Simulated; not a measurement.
in.yaml

```yaml
crystal:
  periodic: [false, false, false]
  atoms:
    - {symbol: C, position_ang: [0.000000, 0.001437, 1.708594]}
    - {symbol: Ga, position_ang: [0.000000, -0.000051, -0.265616]}
    - {symbol: H, position_ang: [0.000000, 1.379029, -1.003372]}
    - {symbol: H, position_ang: [0.000000, -1.392627, -0.982695]}
basis:
  gaussian: {orbitals: cc-pVDZ}
total_charge: 1
magnetization: {spin_polarized: false, initial_magnetization: 2}
correlation: {method: ccsdtq, electrons: outside_noble_gas}
```

```sh
$ dft run in.yaml --threads 2 --pin off --events-out ev --progress --plain --max-ram 24576MiB --backend cuda --devices 0, --max-vram 18GiB
```

Log:

```
994 factors; integrals over basis functions are off by at most 2.3e-7 eV
mean field evaluation 1: about -53380.8831 eV, gradient 9.2e0 eV
mean field evaluation 2: about -53380.8887 eV, gradient 9.2e0 eV
mean field evaluation 4: about -53382.2607 eV, gradient 1.4e0 eV
mean field evaluation 8: about -53382.2966 eV, gradient 3.1e-3 eV
mean field evaluation 16: about -53382.2880 eV, gradient 3.0e-1 eV
mean field evaluation 32: about -53382.2966 eV, gradient 3.9e-2 eV
mean field evaluation 64: about -53381.9123 eV, gradient 6.4e-2 eV
mean field evaluation 96: about -53378.3426 eV, gradient 5.0e-4 eV
mean field evaluation 128: about -53377.5810 eV, gradient 1.0e-1 eV
mean field evaluation 160: about -53378.3426 eV, gradient 5.0e-3 eV
...
mean field -53382.29657704 eV, -1961.7632153860 hartree, gradient 3.2e-6 eV, S^2 2.000000; 9 other end points of the search recorded, 0 dependent functions left out
...
determinant -53382.29657704 eV, -1961.7632153860 hartree, with singles and doubles -53386.34754549 eV, -1961.9120857307 hartree
determinant -53381.91234253 eV, -1961.7490950281 hartree, with singles and doubles -53385.86713836 eV, -1961.8944310943 hartree
determinant -53380.64759043 eV, -1961.7026162459 hartree, with singles and doubles -53384.97189638 eV, -1961.8615315584 hartree
determinant -53382.29657704 eV, -1961.7632153860 hartree, with singles and doubles -53386.34852889 eV, -1961.9121218701 hartree
determinant -53381.91234253 eV, -1961.7490950281 hartree, with singles and doubles -53385.86711512 eV, -1961.8944302403 hartree
...
15 core orbitals not correlated: weight in the atoms' cores, before any rotation towards them, 0.989 or more for the frozen orbitals, at most 0.011 for the correlated occupied ones
reference -53382.29657704 eV, -1961.7632153860 hartree; 5, 3 occupied and 31, 33 virtual orbitals, 994 factors
second order -2.92195517 eV of doubles, -0.06669370 eV of singles
...
cycle  20  -4.20754655 eV  change   -2.2e-5 eV  update   5.3e-5
cycle  21  -4.20756272 eV  change   -1.6e-5 eV  update   3.3e-5
cycle  22  -4.20756851 eV  change   -5.8e-6 eV  update   1.2e-5
cycle  23  -4.20756447 eV  change    4.0e-6 eV  update   6.6e-6
cycle  24  -4.20756374 eV  change    7.3e-7 eV  update   3.7e-6
cycle  25  -4.20755982 eV  change    3.9e-6 eV  update   2.8e-6
cycle  26  -4.20755820 eV  change    1.6e-6 eV  update   2.0e-6
cycle  27  -4.20755841 eV  change   -2.1e-7 eV  update   1.8e-6
cycle  28  -4.20755883 eV  change   -4.1e-7 eV  update   1.5e-6
cycle  29  -4.20755926 eV  change   -4.3e-7 eV  update   8.1e-7
Total energy: -53386.50413630 eV, -1961.9178403368 hartree
```

The T1 diagnostic is 0.047.

Ran on 2 threads of AMD EPYC 7R13 with a shared H100 80 GB, shared host: 40 s wall, 0.85 GiB peak host memory.
